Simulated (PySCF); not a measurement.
Gas-phase reaction: CH₃SiH₃ + 2 CHF₃ → SiH₂F₂ + C₃H₆ (propylene) + 4 F

Computed with PySCF and rigid-rotor harmonic-oscillator thermochemistry at 1 bar. † marks an energy on the PBE0/def2-TZVP geometry and frequencies; other levels use their own. MP2 freezes the core. 6-31G* has spherical d functions here. Open shells (unrestricted): F (multiplicity 2); the rest are closed-shell singlets. Spin-orbit splitting is ignored; it lowers the true energy and changes the entropy of F. B3LYP is the form with VWN-RPA correlation. MP2 isn't extrapolated to the basis-set limit.

MP2/def2-SVP† gives ΔH°(298 K) = 1042 kJ.

**Question.** What do B3LYP/def2-TZVP†, PBE0/def2-TZVP, B3LYP/6-31G* give?

**Answer.** B3LYP/def2-TZVP†: 977 kJ; PBE0/def2-TZVP: 1012 kJ; B3LYP/6-31G*: 1051 kJ. For scale, ΔH°(298 K) is 1042 kJ at this level, 1015 kJ at ωB97M-V/def2-TZVP†, and runs from 492 to 1422 kJ over the 20 levels computed.
